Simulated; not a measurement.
input.yaml

```yaml
crystal:
  periodic: [false, false, false]
  atoms:
    - { symbol: Al, position_ang: [-0.000803, 0.000314, -0.051449] }
    - { symbol: Cl, position_ang: [-0.005427, 0.003972, 2.050983] }
    - { symbol: H, position_ang: [1.42052, -0.001012, -0.772837] }
    - { symbol: H, position_ang: [-1.41911, -0.001013, -0.778774] }
    - { symbol: H, position_ang: [0.004819, -0.002259, 4.622077] }
magnetization:
  spin_polarized: true
  initial_magnetization: 1
basis:
  gaussian: { orbitals: def2-SVP }
hamiltonian:
  xc: lda
neb:
  order_check: false
  images: 6
  f_tol: 0.05
  max_iterations: 60
  climbing: false
  final_atoms:
    - { symbol: Al, position_ang: [0.00021877, -0.00020927, -0.14942296] }
    - { symbol: Cl, position_ang: [-0.00036198, 0.00034681, 2.93619993] }
    - { symbol: H, position_ang: [1.38843094, -0.00036073, -0.98964768] }
    - { symbol: H, position_ang: [-1.38767701, -0.00036075, -0.99017018] }
    - { symbol: H, position_ang: [-0.00061171, 0.00058593, 4.26304089] }
  initial_path:
    images:
      - { positions_ang: [[-0.000803, 0.000314, -0.051449], [-0.005427, 0.003972, 2.050983], [1.42052, -0.001012, -0.772837], [-1.41911, -0.001013, -0.778774], [0.004819, -0.002259, 4.622077]] }
      - { positions_ang: [[-0.00054271, 0.00019515, -0.03674928], [-0.00392119, 0.00287954, 2.17355928], [1.40071178, -0.00077443, -0.77484237], [-1.39959535, -0.00077526, -0.77916547], [0.00334647, -0.001523, 4.48719785]] }
      - { positions_ang: [[-0.00028242, 7.63e-05, -0.02204957], [-0.00241537, 0.00178709, 2.29613556], [1.38090357, -0.00053686, -0.77684774], [-1.38008071, -0.00053753, -0.77955695], [0.00187393, -0.000787, 4.35231869]] }
      - { positions_ang: [[-2.213e-05, -4.255e-05, -0.00734985], [-0.00090956, 0.00069463, 2.41871184], [1.36109535, -0.00029929, -0.77885312], [-1.36056606, -0.00029979, -0.77994842], [0.0004014, -5.1e-05, 4.21743954]] }
      - { positions_ang: [[0.00012384, -0.0001173, -0.02134613], [-0.00018598, 0.00017675, 2.54517141], [1.3565112, -0.00020626, -0.80982607], [-1.35607564, -0.00020661, -0.81014788], [-0.00037442, 0.00035542, 4.16614867]] }
      - { positions_ang: [[0.00015548, -0.00014795, -0.06403841], [-0.00024465, 0.00023344, 2.67551425], [1.36715111, -0.00025775, -0.86976661], [-1.36660943, -0.00025799, -0.87015531], [-0.00045352, 0.00043226, 4.19844608]] }
      - { positions_ang: [[0.00018713, -0.00017861, -0.10673068], [-0.00030332, 0.00029012, 2.80585709], [1.37779103, -0.00030924, -0.92970714], [-1.37714322, -0.00030937, -0.93016275], [-0.00053262, 0.00050909, 4.23074348]] }
      - { positions_ang: [[0.00021877, -0.00020927, -0.14942296], [-0.00036198, 0.00034681, 2.93619993], [1.38843094, -0.00036073, -0.98964768], [-1.38767701, -0.00036075, -0.99017018], [-0.00061171, 0.00058593, 4.26304089]] }
```

Launched with:

```bash
$ dft run input.yaml --threads 1 --pin off --max-ram 2048MiB --backend cpu --events-out ev --progress --plain --runs-dir out
```

Hardware: 1 thread of Arm Neoverse V1, with other jobs on the host.

Q: Roughly how long does this run take, and how much memory?

A: 30 s, with a peak of 0.1 GiB, for 5 band iterations.
